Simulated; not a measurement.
Harmonic frequencies (cm⁻¹) at PBE0-D4/def2-TZVP from the program: 227, 320, 440, 662, 784, 828, 876, 901, 975, 2162, 2254, 3921.

Each molecule was computed in one conformer, which needn't be the lowest.

Task: Which molecule is it?
A. `F[SiH]S`•
B. `O[SiH]O`•
C. `[CH2]O`•
D. `[O][SiH2]O`•

Result: D.

Wall times of runs on species here: PBE0-D4/def2-TZVP vibrational analysis (4 runs), 20 s to 2.3 min each. They ran on 2 threads (processor not recorded). Development build of the program.
